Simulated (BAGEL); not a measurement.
# A workflow on C2H8Si (dimethylsilane)

Aim: the energy (HF/def2-SVP), then a single-point energy (NEVPT2(2,2)/def2-SVP) of C2H8Si (dimethylsilane). 

The results are computed with BAGEL 1.2.2.

1 further run of the same task is left out (set aside as unsound or not needed).

## (1) Starting point

The species is C2H8Si (11 atoms), meant as a singlet with charge 0. SMILES: `C[SiH2]C`. The Si2–H8 distance was set to 2.013 Å, away from the relaxed value. At this shape a bond of the SMILES string is far longer than usual.

Bond lengths: C1–Si2 1.872 Å, Si2–C3 1.872 Å, C1–H4 1.092 Å, C1–H5 1.093 Å, C1–H6 1.093 Å, Si2–H7 1.491 Å, C3–H9 1.093 Å, C3–H10 1.092 Å, C3–H11 1.093 Å. Some angles: C1–Si2–C3 111.5°, C1–Si2–H7 109.5°, C3–Si2–H7 109.5°, Si2–C1–H4 111.0°, Si2–C1–H5 110.9°, Si2–C1–H6 110.9°, Si2–C3–H9 110.9°, Si2–C3–H10 111.0°, Si2–C3–H11 110.9°, H4–C1–H5 108.0°. A long bond or contact: Si2–H8 2.013 Å.

## (2) A single-point energy at HF/def2-SVP (density fitting with svp-jkfit) (run 1)

calc.json

```json
{ "bagel": [

{
  "title": "molecule",
  "basis": "svp",
  "df_basis": "svp-jkfit",
  "geometry": [
    { "atom": "C", "xyz": [    -1.36555767,     2.26832142,    -1.87844068 ] },
    { "atom": "Si", "xyz": [     0.03472939,    -0.79379080,    -0.79449378 ] },
    { "atom": "C", "xyz": [     3.16373790,    -0.30076125,     0.78021500 ] },
    { "atom": "H", "xyz": [    -3.19027722,     1.96539832,    -2.79476888 ] },
    { "atom": "H", "xyz": [    -0.12117302,     3.20827119,    -3.23261842 ] },
    { "atom": "H", "xyz": [    -1.65789830,     3.54898881,    -0.28483464 ] },
    { "atom": "H", "xyz": [     0.35466002,    -2.51533130,    -3.00263875 ] },
    { "atom": "H", "xyz": [    -2.35289800,    -2.49311568,     1.63140056 ] },
    { "atom": "H", "xyz": [     4.50846701,     0.58268571,    -0.51481431 ] },
    { "atom": "H", "xyz": [     3.96876123,    -2.09543415,     1.40703716 ] },
    { "atom": "H", "xyz": [     2.97136378,     0.92283641,     2.43296947 ] }
  ]
},

{
  "title": "hf"
},

{
  "title": "print",
  "file": "orbitals.molden",
  "orbitals": true
}

]}
```

Launch:

```sh
$ BAGEL_NUM_THREADS=1 BAGEL calc.json > calc.out
```

What it wrote:

```text
* using 1 threads per process

  ===============================================================
  ===============================================================

  *** Geometry ***

  { "atom" : "C", "xyz" : [     -1.365558,      2.268321,     -1.878441 ] },
  { "atom" : "Si", "xyz" : [      0.034729,     -0.793791,     -0.794494 ] },
  { "atom" : "C", "xyz" : [      3.163738,     -0.300761,      0.780215 ] },
  { "atom" : "H", "xyz" : [     -3.190277,      1.965398,     -2.794769 ] },
  { "atom" : "H", "xyz" : [     -0.121173,      3.208271,     -3.232618 ] },
  { "atom" : "H", "xyz" : [     -1.657898,      3.548989,     -0.284835 ] },
  { "atom" : "H", "xyz" : [      0.354660,     -2.515331,     -3.002639 ] },
  { "atom" : "H", "xyz" : [     -2.352898,     -2.493116,      1.631401 ] },
  { "atom" : "H", "xyz" : [      4.508467,      0.582686,     -0.514814 ] },
  { "atom" : "H", "xyz" : [      3.968761,     -2.095434,      1.407037 ] },
  { "atom" : "H", "xyz" : [      2.971364,      0.922836,      2.432969 ] },

  Number of auxiliary basis functions:      422

  Since a DF basis is specified, we compute 2- and 3-index integrals:
    o Being stored without compression. Storage requirement is 0.025 GB

  Number of basis functions:       86
  Number of electrons      :       34

    * METHOD: MOLECULE                             0.17

  *** RHF ***

  === Nuclear Repulsion ===
   112.4317600592

      * DIIS with orbital gradients will be used.

  === RHF iteration (svp) ===
      0       -369.00965759          0.01504900           0.05
      1       -369.12300168          0.00627664           0.05
      2       -369.14160012          0.00128983           0.05
      3       -369.14281865          0.00014131           0.05
      4       -369.14283383          0.00003858           0.05
      5       -369.14283523          0.00000804           0.05
      6       -369.14283528          0.00000170           0.05
      7       -369.14283529          0.00000034           0.05
      8       -369.14283529          0.00000009           0.05
      9       -369.14283529          0.00000002           0.05
     10       -369.14283529          0.00000000           0.05
    * SCF iteration converged.

    * Permanent dipole moment:
           (   -0.432695,    -0.496530,     0.257818) a.u.

    * METHOD: HF                                   0.67

    * METHOD: PRINT                                0.01

  ===============================================================
```

It took 1 s on 1 thread of Arm Neoverse V2, shared host; peak memory 0.14 GiB.

## (3) A single-point energy at NEVPT2(2,2)/def2-SVP (density fitting with svp-jkfit) (run 2)

job.json

```json
{ "bagel": [

{
  "title": "molecule",
  "basis": "svp",
  "df_basis": "svp-jkfit",
  "angstrom": false,
  "geometry": [
    { "atom": "C", "xyz": [ -1.36555767,  2.26832142, -1.87844068 ] },
    { "atom": "Si", "xyz": [  0.03472939, -0.79379080, -0.79449378 ] },
    { "atom": "C", "xyz": [  3.16373790, -0.30076125,  0.78021500 ] },
    { "atom": "H", "xyz": [ -3.19027722,  1.96539832, -2.79476888 ] },
    { "atom": "H", "xyz": [ -0.12117302,  3.20827119, -3.23261842 ] },
    { "atom": "H", "xyz": [ -1.65789830,  3.54898881, -0.28483464 ] },
    { "atom": "H", "xyz": [  0.35466002, -2.51533130, -3.00263875 ] },
    { "atom": "H", "xyz": [ -2.35289800, -2.49311568,  1.63140056 ] },
    { "atom": "H", "xyz": [  4.50846701,  0.58268571, -0.51481431 ] },
    { "atom": "H", "xyz": [  3.96876123, -2.09543415,  1.40703716 ] },
    { "atom": "H", "xyz": [  2.97136378,  0.92283641,  2.43296947 ] }
  ]
},
{
  "title": "hf"
},
{
  "title": "casscf",
  "nstate": 1,
  "nact": 2,
  "nclosed": 16,
  "active": [17, 18],
  "maxiter": 200,
  "natocc": true
},
{
  "title": "nevpt2",
  "nstate": 1,
  "nact": 2,
  "nclosed": 16,
  "active": [17, 18],
  "maxiter": 200,
  "natocc": true,
  "ncore": 7
},
{
  "title": "print",
  "file": "orbitals.molden",
  "orbitals": true
}

]}
```

Launch:

```sh
$ BAGEL_NUM_THREADS=1 BAGEL job.json > job.out
```

What it wrote:

```text
* using 1 threads per process

  ===============================================================
  ===============================================================

  *** Geometry ***

  { "atom" : "C", "xyz" : [     -1.365558,      2.268321,     -1.878441 ] },
  { "atom" : "Si", "xyz" : [      0.034729,     -0.793791,     -0.794494 ] },
  { "atom" : "C", "xyz" : [      3.163738,     -0.300761,      0.780215 ] },
  { "atom" : "H", "xyz" : [     -3.190277,      1.965398,     -2.794769 ] },
  { "atom" : "H", "xyz" : [     -0.121173,      3.208271,     -3.232618 ] },
  { "atom" : "H", "xyz" : [     -1.657898,      3.548989,     -0.284835 ] },
  { "atom" : "H", "xyz" : [      0.354660,     -2.515331,     -3.002639 ] },
  { "atom" : "H", "xyz" : [     -2.352898,     -2.493116,      1.631401 ] },
  { "atom" : "H", "xyz" : [      4.508467,      0.582686,     -0.514814 ] },
  { "atom" : "H", "xyz" : [      3.968761,     -2.095434,      1.407037 ] },
  { "atom" : "H", "xyz" : [      2.971364,      0.922836,      2.432969 ] },

  Number of auxiliary basis functions:      422

  Since a DF basis is specified, we compute 2- and 3-index integrals:
    o Being stored without compression. Storage requirement is 0.025 GB

  Number of basis functions:       86
  Number of electrons      :       34

    * METHOD: MOLECULE                             0.16

  *** RHF ***

  === Nuclear Repulsion ===
   112.4317600592

      * DIIS with orbital gradients will be used.

  === RHF iteration (svp) ===
      0       -369.00965759          0.01504900           0.05
      1       -369.12300168          0.00627664           0.05
      2       -369.14160012          0.00128983           0.05
      3       -369.14281865          0.00014131           0.05
      4       -369.14283383          0.00003858           0.05
      5       -369.14283523          0.00000804           0.05
      6       -369.14283528          0.00000170           0.05
      7       -369.14283529          0.00000034           0.05
      8       -369.14283529          0.00000009           0.05
      9       -369.14283529          0.00000002           0.05
     10       -369.14283529          0.00000000           0.05
    * SCF iteration converged.

    * Permanent dipole moment:
           (   -0.432695,    -0.496530,     0.257818) a.u.

    * METHOD: HF                                   0.67

  ---------------------------
      CASSCF calculation
  ---------------------------

    ==== Active orbitals : =====
         Orbital 17
         Orbital 18
    ============================

    * nstate   :      1
    * nclosed  :     16
    * nact     :      2
    * nvirt    :     68
  === CASSCF iteration (svp) ===

    * Using the second-order algorithm

      0  0      -369.14907315     1.05e-03      0.02

      1  0      -369.16195012     1.13e-03      0.24

      2  0      -369.16644054     4.49e-04      0.30

      3  0      -369.16667421     1.43e-04      0.34

      4  0      -369.16668480     4.02e-05      0.31

      5  0      -369.16668541     1.05e-05      0.33

      6  0      -369.16668545     2.70e-06      0.32

      7  0      -369.16668545     6.84e-07      0.36

      8  0      -369.16668545     1.73e-07      0.29

      9  0      -369.16668545     4.37e-08      0.29

     10  0      -369.16668545     1.10e-08      0.27

     11  0      -369.16668545     2.78e-09      0.24

    * Second-order optimization converged. *

     guess   0:   closed 1.                   open ..

  === FCI iteration ===

      0  0      -369.14197393     6.92e-02      0.00
      1  0      -369.16667401     1.22e-03      0.00
      2  0 *    -369.16668545     4.60e-16      0.00

     * ci vector, state   0, <S^2> = 0.0000
       2.     0.9844167367
       .2    -0.1758513248

    * METHOD: CASSCF                               3.42

    * freezing 7 orbitals

  === DF-NEVPT2 calculation ===

    * 3-index integral transformation done
    * assembly done

      NEVPT2 correlation energy:   -0.3814730708      0.21

          (+0)     -0.3521420866
          (+0)'    -0.0040109092
          (+1)     -0.0063079000
          (+1)'    -0.0000000000
          (+2)     -0.0001902187
          (-1)     -0.0127107081
          (-1)'     0.0000000000
          (-2)     -0.0061112483

      NEVPT2 total energy:       -369.5481585253

    * METHOD: NEVPT2                               0.34

    * METHOD: PRINT                                0.01

  ===============================================================
```

It took 4.8 s on 1 thread of Arm Neoverse V2, shared host; peak memory 0.14 GiB.

## (4) Results

```
                                 quantity          value
         run 1, HF/def2-SVP: total energy  -369.14284 Eh
        run 1, HF/def2-SVP: dipole moment         1.80 D
          run 1, HF/def2-SVP: HOMO energy      -10.52 eV
          run 1, HF/def2-SVP: LUMO energy        3.78 eV
        run 1, HF/def2-SVP: HOMO–LUMO gap       14.30 eV
run 2, NEVPT2(2,2)/def2-SVP: total energy  -369.54816 Eh
```
